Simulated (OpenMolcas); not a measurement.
# C2H2Cl2F2 (1,1-dichloro-2,2-difluoroethane) at RI-MP2/ANO-RCC-VTZP (DKH2, RICD fitting)

We compute a single-point energy of C2H2Cl2F2 (1,1-dichloro-2,2-difluoroethane). 

The calculation is run with OpenMolcas 26.06.

## Step 1: Starting point

C2H2Cl2F2: 8 atoms, total charge 0, spin state singlet. As SMILES, `FC(F)C(Cl)Cl`. The shape is that of a GFN2-xTB optimisation. This is one conformer, not always the lowest.

Bond lengths: F1–C2 1.347 Å, C2–F3 1.347 Å, C2–C4 1.530 Å, C4–Cl5 1.774 Å, C4–Cl6 1.771 Å, C2–H7 1.100 Å, C4–H8 1.093 Å. Some angles: F1–C2–F3 106.4°, F1–C2–C4 110.0°, F3–C2–C4 110.0°, C2–C4–Cl5 108.9°, C2–C4–Cl6 109.0°, Cl5–C4–Cl6 110.7°, F1–C2–H7 108.8°, F3–C2–H7 108.8°, C4–C2–H7 112.8°, C2–C4–H8 110.7°.

## Step 2: The energy at RI-MP2/ANO-RCC-VTZP (DKH2, RICD fitting)

The input, input.xyz:

```xyz
8

F      0.429650    -1.143340     1.314460
C      0.668740    -0.312960     0.280610
F      1.300180    -1.046470    -0.656940
C     -0.652620     0.221360    -0.276700
Cl    -0.307900     1.263060    -1.670270
Cl    -1.486900     1.131970     0.993280
H      1.343760     0.487650     0.617940
H     -1.294920    -0.601280    -0.602380
```

The input, job.input:

```
&GATEWAY
Coord
input.xyz
Basis
ANO-RCC-VTZP
Group
NoSym
RICD
&SEWARD
&SCF
PrOrbitals
0
&MBPT2
Frozen
16
```

On the command line:

```bash
$ export MOLCAS_MEM=1860
$ pymolcas job.input > job.log
```

Output:

```text
--- Start Module: gateway ---
[...]
--- Stop Module: gateway /rc=_RC_ALL_IS_WELL_ ---
[...]
      Basis functions          216
[...]
--- Start Module: scf ---
[...]
       Convergence after  12 Iterations
[...]
::    Total SCF energy                              -1197.9632681037
[...]
      Total spin, S                                     0.0000000000
[...]
      Total electronic charge=   66.000000
      Total            charge=   -0.000000
[...]
      Dipole Moment (debye):
      Origin of the operator (angstrom)=   -0.2214    0.3056   -0.0830
                   X= -2.3814E-01               Y=  4.0858E-01               Z= -7.6340E-02           Total=  4.7904E-01
      Quadrupole Moment (debye*angstrom):
[...]
--- Stop Module: scf /rc=_RC_ALL_IS_WELL_ ---
[...]
--- Start Module: mbpt2 ---
[...]
WARNING!
Default frozen orbitals as non valence orbitals is overwritten by user input.
Default values:  14
[...]
       Reference weight ( Cref**2 )         =        0.76506
::    Total MBPT2 energy                            -1199.0114366482
[...]
--- Stop Module: mbpt2 /rc=_RC_ALL_IS_WELL_ ---
[...]
```

Run time: 53 s. Hardware: 1 thread of Arm Neoverse V2, shared host; peak memory 0.35 GiB.

## Step 3: Results

At RI-MP2/ANO-RCC-VTZP (DKH2, RICD fitting), 16 core and valence orbitals frozen:

| quantity | value |
| --- | --- |
| total energy | -1199.01144 Eh |
| dipole moment (mean-field density) | 0.48 D |
| HOMO energy (Hartree–Fock orbitals) | -12.51 eV |
| LUMO energy (Hartree–Fock orbitals) | 1.64 eV |
| HOMO–LUMO gap (Hartree–Fock orbitals) | 14.15 eV |
| correlation energy (16 orbitals frozen) | -1048.2 mEh |

In words: Mulliken charges of the mean-field density run from -0.31 on F1 to +0.55 on C2.
